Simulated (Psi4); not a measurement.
**C2H3F3 (1,1,2-trifluoroethane): CAM-B3LYP/def2-SVP**

What is the vertical ionisation energy of C2H3F3 (1,1,2-trifluoroethane) at CAM-B3LYP/def2-SVP? Input form: a Python script.

The results are computed with Psi4 1.11.

3 further runs of the same task are left out: 3 set aside as unsound or not needed.

### Step 1. The structure to begin with

C2H3F3: 8 atoms, total charge 0, spin state singlet. As SMILES, `FCC(F)F`. Geometry: relaxed at PBE0-D4/def2-TZVP. This is one conformer, not always the lowest.

Bond lengths: F1–C2 1.372 Å, C2–C3 1.509 Å, C3–F4 1.352 Å, C3–F5 1.356 Å, C2–H6 1.093 Å, C2–H7 1.093 Å, C3–H8 1.095 Å. Some angles: F1–C2–C3 109.3°, C2–C3–F4 110.4°, C2–C3–F5 108.3°, F4–C3–F5 107.9°, F1–C2–H6 109.4°, F1–C2–H7 109.2°, C3–C2–H6 109.5°, C3–C2–H7 109.4°, C2–C3–H8 113.0°, F4–C3–H8 108.2°.

### Step 2. A single-point energy at CAM-B3LYP/def2-SVP

The input, job.py:

```python
import psi4

psi4.set_memory('1600 MB')
psi4.set_num_threads(1)
psi4.set_output_file('c2h3f3.out', False)

molecule = psi4.geometry("""
0 1
F     -1.142800    -0.681000     1.163100
C     -0.188200     0.195100     0.711800
C      0.172900    -0.152400    -0.711300
F      0.824200    -1.335800    -0.756500
F      1.011700     0.803600    -1.182200
H      0.701700     0.118900     1.342500
H     -0.588500     1.211500     0.747300
H     -0.698800    -0.217000    -1.370500
symmetry c1
no_reorient
no_com
""")

options = {'basis': 'def2-SVP', 'puream': True, 'e_convergence': 1e-09, 'd_convergence': 1e-08, 'scf_type': 'pk', 'dft_radial_points': 99, 'dft_spherical_points': 590}
psi4.set_options(options)

result, w = psi4.energy("cam-b3lyp", return_wfn=True)
psi4.oeprop(w, "WIBERG_LOWDIN_INDICES", "QUADRUPOLE", "MAYER_INDICES", title="CAM-B3LYP")
print('E =', round(result, 9))
```

On the command line:

```
$ python job.py
```

c2h3f3.out:

```text
[...]
  Running in c1 symmetry.
[...]
  Nuclear repulsion =  191.359785586364609
[...]
  Multiplicity = 1
[...]
  Nalpha       = 21
  Nbeta        = 21
[...]
    Number of basis functions: 85
[...]
   @RKS iter   1:  -377.06352325808064   -3.72518e-01   5.01606e-03 DIIS/ADIIS
[...]
   @RKS iter  12:  -377.13266513090934   -1.25056e-12   2.17766e-09 DIIS
[...]
    Orbital Energies [Eh]
    ---------------------
    Doubly Occupied:
       1A    -24.778412     2A    -24.774129     3A    -24.758806
       4A    -10.426947     5A    -10.353381     6A     -1.328644
       7A     -1.272504     8A     -1.262814     9A     -0.850176
      10A     -0.733001    11A     -0.646696    12A     -0.632975
      13A     -0.617065    14A     -0.572860    15A     -0.565752
      16A     -0.507717    17A     -0.501738    18A     -0.478184
      19A     -0.464895    20A     -0.429489    21A     -0.404785
[...]
  @RKS Final Energy:  -377.13266513090934
   => Energetics <=
    Nuclear Repulsion Energy =            191.3597855863646089
    One-Electron Energy =                -902.3071512571106041
    Two-Electron Energy =                 365.8100521156739546
    DFT Exchange-Correlation Energy =     -31.9953515758373506
    Empirical Dispersion Energy =           0.0000000000000000
    VV10 Nonlocal Energy =                  0.0000000000000000
    Total Energy =                       -377.1326651309093450
[...]
 Multipole Moments:
 ------------------------------------------------------------------------------------
     Multipole            Electronic (a.u.)      Nuclear  (a.u.)        Total (a.u.)
 ------------------------------------------------------------------------------------
 L = 1.  Multiply by 2.5417464519 to convert [e a0] to [Debye]
 Dipole X            :        -10.7322115           10.5078221           -0.2243894
 Dipole Y            :         18.5753880          -18.0453727            0.5300153
 Dipole Z            :         11.9021938          -11.8260951            0.0760987
 Magnitude           :                                                    0.5805668
 L = 2.  Multiply by 1.3450342976 to convert [e a0^2] to [Debye ang]
 Quadrupole XX       :       -124.3158598          102.8410527          -21.4748071
 Quadrupole XY       :        -13.4076074           12.6995648           -0.7080426
[...]
```

The script printed:

```text
E = -377.132665131
```

It took 22 s on 1 thread of Intel Xeon at 2.70GHz, shared host; peak memory 0.84 GiB.

### Step 3. The doublet cation

The input, job.py:

```python
import psi4

psi4.set_memory(1600000000)
psi4.set_num_threads(1)
psi4.core.set_output_file('run.log', False)

geom = psi4.geometry("""
1 2
F
C 1 1.372036
C 2 1.508762 1 109.25063
F 3 1.351544 2 110.3984 1 -68.26143
F 3 1.356196 4 107.91194 2 118.1217
H 2 1.093394 1 109.39208 3 -119.81013
H 2 1.092964 6 110.13062 1 119.98164
H 3 1.094796 4 108.17325 5 117.74722
symmetry c1
no_reorient
no_com
""")

options = {'basis': 'def2-SVP', 'reference': 'uks', 'puream': True, 'e_convergence': 1e-09, 'd_convergence': 1e-08, 'scf_type': 'pk', 'dft_radial_points': 99, 'dft_spherical_points': 590, 'maxiter': 100}
psi4.set_options(options)

result, w = psi4.energy("cam-b3lyp", molecule=geom, return_wfn=True)
psi4.oeprop(w, "MULLIKEN_CHARGES", "WIBERG_LOWDIN_INDICES", "LOWDIN_CHARGES", title="CAM-B3LYP")
print(f'cam-b3lyp energy: {result:.10f} Eh')
```

On the command line:

```
$ python job.py
```

run.log, cut to the lines that bear on the results:

```text
[...]
  Running in c1 symmetry.
[...]
  Nuclear repulsion =  191.359798377413824
[...]
  Multiplicity = 2
[...]
  Nalpha       = 21
  Nbeta        = 20
[...]
    Number of basis functions: 85
[...]
   @UKS iter   1:  -376.62907543676749    6.19304e-02   3.88786e-03 ADIIS/DIIS
[...]
   @UKS iter  20:  -376.67633631724397   -1.27329e-11   8.25089e-09 DIIS
[...]
   @S^2 Observed:                7.533739910E-01
[...]
  @UKS Final Energy:  -376.67633631724397
   => Energetics <=
    Nuclear Repulsion Energy =            191.3597983774138243
    One-Electron Energy =                -890.0414666868582572
    Two-Electron Energy =                 353.6876838942684458
    DFT Exchange-Correlation Energy =     -31.6823519020680564
    Empirical Dispersion Energy =           0.0000000000000000
    VV10 Nonlocal Energy =                  0.0000000000000000
    Total Energy =                       -376.6763363172439654
[...]
 Multipole Moments:
 ------------------------------------------------------------------------------------
     Multipole            Electronic (a.u.)      Nuclear  (a.u.)        Total (a.u.)
 ------------------------------------------------------------------------------------
 L = 1.  Multiply by 2.5417464519 to convert [e a0] to [Debye]
 Dipole X            :         -0.9850874            1.7326049            0.7475175
 Dipole Y            :         -1.7098999            2.2729610            0.5630612
 Dipole Z            :         -0.0010950            0.0978602            0.0967652
 Magnitude           :                                                    0.9408420
[...]
  Mulliken Charges: (a.u.)
   Center  Symbol    Alpha    Beta     Spin     Total
       1     F     4.64117  4.43456  0.20661 -0.07573
       2     C     2.95458  2.80123  0.15335  0.24419
       3     C     2.87120  2.74531  0.12589  0.38349
       4     F     4.60867  4.42967  0.17900 -0.03835
       5     F     4.60554  4.45253  0.15302 -0.05807
       6     H     0.43437  0.38694  0.04743  0.17868
       7     H     0.42631  0.41039  0.01592  0.16330
       8     H     0.45816  0.33937  0.11879  0.20247
   Total alpha = 21.00000, Total beta = 20.00000, Total charge =  1.00000
[...]
```

Standard output:

```text
cam-b3lyp energy: -376.6763363172 Eh
```

Wall time 49 s (1 thread of Intel Xeon at 2.70GHz, shared host); peak memory 0.83 GiB.

### Step 4. Summary of results

Level: CAM-B3LYP/def2-SVP.

| quantity | value |
| --- | --- |
| singlet C2H3F3: total energy | -377.13267 Eh |
| singlet C2H3F3: dipole moment | 1.48 D |
| singlet C2H3F3: HOMO energy | -11.01 eV |
| singlet C2H3F3: LUMO energy | 3.09 eV |
| singlet C2H3F3: HOMO–LUMO gap | 14.10 eV |
| doublet cation: total energy | -376.67634 Eh |
| doublet cation: HOMO energy (highest over α and β) | -19.14 eV |
| doublet cation: LUMO energy (lowest over α and β) | -13.83 eV |
| doublet cation: ⟨S²⟩ | 0.753 |
| vertical ionisation energy (to the doublet cation) | 12.417 eV |

**Reading.** The vertical ionisation energy comes to 12.42 eV (286 kcal/mol). −ε(HOMO) before ionisation, 11.01 eV, is 1.40 eV below this ionisation energy.
